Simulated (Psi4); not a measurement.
# U-wB97X-V/def2-SVPD run of SiN2H5 (SMILES N[SiH]N)

Aim: the vertical electron affinity of SiN2H5 at U-wB97X-V/def2-SVPD, from 2 runs. 

Program for the calculation: Psi4 1.11.

### Step 1. The system as given

The species is SiN2H5 (8 atoms), meant as a doublet with charge 0. SMILES: `N[SiH]N`. Geometry: relaxed at PBE0-D4/def2-TZVP. This is one conformer, not always the lowest.

Bond lengths: N1–Si2 1.713 Å, Si2–N3 1.720 Å, N1–H4 1.008 Å, N1–H5 1.005 Å, Si2–H6 1.504 Å, N3–H7 1.008 Å, N3–H8 1.008 Å. Angles: N1–Si2–N3 106.1°, N1–Si2–H6 117.2°, N3–Si2–H6 103.6°, Si2–N1–H4 122.2°, Si2–N1–H5 121.8°, Si2–N3–H7 120.2°, Si2–N3–H8 119.6°, H4–N1–H5 112.8°, H7–N3–H8 111.5°.

### Step 2. The energy at U-wB97X-V/def2-SVPD

h5n2si.dat reads:

```
memory 2.2 GB

molecule mol {
  0 2
  N     -1.027000     0.622100    -0.768300
  Si     0.527700     0.579900    -0.050700
  N      0.789500    -1.052600     0.425100
  H     -1.817900     0.144500    -0.364600
  H     -1.296600     1.349400    -1.406800
  H      0.716400     1.354100     1.225100
  H      0.730800    -1.794000    -0.255200
  H      1.468900    -1.260500     1.139500
  symmetry c1
}

set globals {
  basis def2-SVPD
  reference uks
  puream true
  e_convergence 1e-09
  d_convergence 1e-08
  scf_type pk
  dft_radial_points 99
  dft_spherical_points 590
  maxiter 100
}

energy("wb97x-v")
print_variables()
```

Command:

```bash
$ psi4 -i h5n2si.dat -o h5n2si.out -n 1
```

h5n2si.out:

```text
[...]
  Running in c1 symmetry.
[...]
  Nuclear repulsion =  111.028710907775093
[...]
  Multiplicity = 2
[...]
  Nalpha       = 17
  Nbeta        = 16
[...]
    Number of basis functions: 104
[...]
   @UKS iter   1:  -401.50701654193716   -4.17336e-01   7.19746e-03 ADIIS/DIIS
[...]
   @UKS iter  13:  -401.75958310308573   -3.86535e-12   4.12796e-09 DIIS
[...]
   @S^2 Observed:                7.522664099E-01
[...]
    Orbital Energies [Eh]
    ---------------------
    Alpha Occupied:
       1A    -66.142985     2A    -14.405436     3A    -14.399676
       4A     -5.395877     5A     -3.751873     6A     -3.749576
       7A     -3.748332     8A     -0.981834     9A     -0.956046
      10A     -0.649216    11A     -0.609343    12A     -0.600915
      13A     -0.519442    14A     -0.474917    15A     -0.411132
      16A     -0.370294    17A     -0.264665
    Alpha Virtual:
      18A      0.083073    19A      0.097078    20A      0.127266
      21A      0.153627    22A      0.162818    23A      0.170227
      24A      0.180858    25A      0.196124    26A      0.210014
[...]
  @UKS Final Energy:  -401.75958310308573
   => Energetics <=
    Nuclear Repulsion Energy =            111.0287109077750927
    One-Electron Energy =                -773.3152419766702224
    Two-Electron Energy =                 286.8125451351430684
    DFT Exchange-Correlation Energy =     -26.4195104736630952
    Empirical Dispersion Energy =           0.0000000000000000
    VV10 Nonlocal Energy =                  0.1339133043293969
    Total Energy =                       -401.7595831030857312
[...]
 Multipole Moments:
 ------------------------------------------------------------------------------------
     Multipole            Electronic (a.u.)      Nuclear  (a.u.)        Total (a.u.)
 ------------------------------------------------------------------------------------
 L = 1.  Multiply by 2.5417464519 to convert [e a0] to [Debye]
 Dipole X            :          0.8356277           -1.0399584           -0.2043307
 Dipole Y            :          0.6170474           -0.9494806           -0.3324332
 Dipole Z            :         -0.8167628            0.7702429           -0.0465198
 Magnitude           :                                                    0.3929720
[...]
```

It took 3.1 min on 1 thread of Intel Xeon Platinum 8488C (Sapphire Rapids), shared host; peak memory 1.2 GiB.

### Step 3. The singlet anion, same level

h5n2si.py reads:

```python
import psi4

psi4.set_memory('2200 MB')
psi4.set_num_threads(1)
psi4.core.set_output_file('h5n2si.out', False)

m = psi4.geometry("""
-1 1
N     -1.027000     0.622100    -0.768300
Si     0.527700     0.579900    -0.050700
N      0.789500    -1.052600     0.425100
H     -1.817900     0.144500    -0.364600
H     -1.296600     1.349400    -1.406800
H      0.716400     1.354100     1.225100
H      0.730800    -1.794000    -0.255200
H      1.468900    -1.260500     1.139500
symmetry c1
no_reorient
no_com
""")

psi4.set_options({
    'basis': 'def2-SVPD',
    'puream': True,
    'e_convergence': 1e-09,
    'd_convergence': 1e-08,
    'scf_type': 'pk',
    'dft_radial_points': 99,
    'dft_spherical_points': 590,
})

e_tot = psi4.energy('wb97x-v', molecule=m)
print('E =', round(e_tot, 9))
```

Command:

```bash
$ python h5n2si.py
```

h5n2si.out:

```text
[...]
  Running in c1 symmetry.
[...]
  Nuclear repulsion =  111.028710907775093
[...]
  Multiplicity = 1
[...]
  Nalpha       = 17
  Nbeta        = 17
[...]
    Number of basis functions: 104
[...]
   @RKS iter   1:  -401.38963013649760   -2.99949e-01   8.09085e-03 ADIIS/DIIS
[...]
   @RKS iter  14:  -401.74851028772332   -1.68825e-11   5.18599e-09 DIIS
[...]
    Orbital Energies [Eh]
    ---------------------
    Doubly Occupied:
       1A    -65.890189     2A    -14.202225     3A    -14.199806
       4A     -5.144559     5A     -3.499942     6A     -3.498806
       7A     -3.495007     8A     -0.781117     9A     -0.758223
      10A     -0.435176    11A     -0.414381    12A     -0.403742
      13A     -0.314749    14A     -0.253874    15A     -0.199985
      16A     -0.169563    17A      0.003820
[...]
  @RKS Final Energy:  -401.74851028772332
   => Energetics <=
    Nuclear Repulsion Energy =            111.0287109077750927
    One-Electron Energy =                -780.4304276288221445
    Two-Electron Energy =                 294.0288476053629552
    DFT Exchange-Correlation Energy =     -26.5117927802449458
    Empirical Dispersion Energy =           0.0000000000000000
    VV10 Nonlocal Energy =                  0.1361516082057087
    Total Energy =                       -401.7485102877233203
[...]
 Multipole Moments:
 ------------------------------------------------------------------------------------
     Multipole            Electronic (a.u.)      Nuclear  (a.u.)        Total (a.u.)
 ------------------------------------------------------------------------------------
 L = 1.  Multiply by 2.5417464519 to convert [e a0] to [Debye]
 Dipole X            :        -11.9275033           10.4443273           -1.4831760
 Dipole Y            :        -10.9386190            9.2570124           -1.6816066
 Dipole Z            :          5.8257023           -5.2424782            0.5832241
 Magnitude           :                                                    2.3168432
[...]
```

Standard output:

```text
E = -401.748510288
```

Wall time 3.2 min (1 thread of Intel Xeon Platinum 8488C (Sapphire Rapids), shared host); peak memory 1.2 GiB.

### Step 4. Outcome

Level: U-wB97X-V/def2-SVPD.

| quantity | value |
| --- | --- |
| doublet SiN2H5: total energy | -401.75958 Eh |
| doublet SiN2H5: dipole moment | 1.00 D |
| doublet SiN2H5: HOMO energy (highest over α and β) | -7.20 eV |
| doublet SiN2H5: LUMO energy (lowest over α and β) | 0.32 eV |
| doublet SiN2H5: ⟨S²⟩ | 0.752 |
| singlet anion: total energy | -401.74851 Eh |
| singlet anion: HOMO energy | 0.10 eV |
| singlet anion: LUMO energy | 6.49 eV |
| singlet anion: HOMO–LUMO gap (to an unbound level, set by the basis) | 6.38 eV |
| vertical electron affinity (to the singlet anion) | -0.301 eV |

What this shows: The anion lies 0.30 eV (29.1 kJ/mol) above the neutral: the electron isn't bound at this level, and such a value depends on the basis. The HOMO (singlet anion) lies at positive energy, 0.10 eV; only total energies tell whether the electron is bound.
